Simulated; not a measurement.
Input for the program: R-MP2/aug-cc-pVDZ on C3H8 (SMILES CCC) with ghost functions, monomers drawn apart or pushed together.

Input:
```yaml
crystal:
  periodic: [false, false, false]
  atoms:
    - {symbol: C, position_ang: [-0.30315634, -1.28294091, 3.59443804]}
    - {symbol: C, position_ang: [-0.02435459, 0.08227530, 4.21790902]}
    - {symbol: C, position_ang: [0.33610865, 1.14408885, 3.18210201]}
    - {symbol: H, position_ang: [-0.53505253, -2.03395487, 4.35147173]}
    - {symbol: H, position_ang: [-1.15465692, -1.23595157, 2.91042475]}
    - {symbol: H, position_ang: [0.56632904, -1.64449686, 3.03616516]}
    - {symbol: H, position_ang: [0.78794897, -0.00895075, 4.94469769]}
    - {symbol: H, position_ang: [-0.90333647, 0.40742397, 4.78161852]}
    - {symbol: H, position_ang: [0.51754448, 2.11378660, 3.64879600]}
    - {symbol: H, position_ang: [1.24311657, 0.86691724, 2.63745866]}
    - {symbol: H, position_ang: [-0.46555317, 1.26908005, 2.45059593]}
basis:
  gaussian:
    orbitals: aug-cc-pVDZ
    ghost_atoms:
      - {symbol: C, position_ang: [0.48432757, 0.24327887, -0.27983338]}
      - {symbol: O, position_ang: [-0.51380241, -0.51807701, 0.38321416]}
      - {symbol: H, position_ang: [0.75164376, 1.14700212, 0.27856529]}
      - {symbol: H, position_ang: [0.06813634, 0.54281199, -1.24073835]}
      - {symbol: H, position_ang: [1.39336548, -0.34016136, -0.46387932]}
      - {symbol: H, position_ang: [-0.17449668, -0.79623419, 1.23979806]}
magnetization: {spin_polarized: false}
correlation: {method: mp2, electrons: outside_noble_gas}
scf: {lower_state_search: off}
```

The log:

```
WARN dft: RAYON_NUM_THREADS=2 ignored (pool sized by the plan → 2); use --threads N
Functional definition: HF
these checks for a lower state are left out or cut short: stability, starts, cluster_reference, orbital_swaps, neighbouring_geometries, increment
integrals: 0.48 GiB planned
1972 factors; integrals over basis functions are off by at most 9.0e-4 eV
mean field: 0.77 GiB planned
mean field evaluation 1: about -3214.9452 eV, gradient 3.6e1 eV
mean field evaluation 2: about -3214.9452 eV, gradient 3.6e1 eV
mean field evaluation 4: about -3218.4348 eV, gradient 3.0e0 eV
mean field evaluation 8: about -3218.4727 eV, gradient 1.5e-1 eV
mean field -3218.47275568 eV, -118.2766922121 hartree, gradient 1.2e-6 eV, S^2 0.000000; 0 other end points of the search recorded, 0 dependent functions left out
3 core orbitals not correlated
reference -3218.47275568 eV, -118.2766922121 hartree; 10, 10 occupied and 210, 210 virtual orbitals, 1972 factors
second order -12.59132298 eV of doubles, -0.00000000 eV of singles
Total energy: -3231.06407866 eV, -118.7394147967 hartree
Checks for a lower state left out: stability, starts, cluster_reference, orbital_swaps, neighbouring_geometries, increment
```

The run converged.

Cost: around 3 core-seconds (rough).
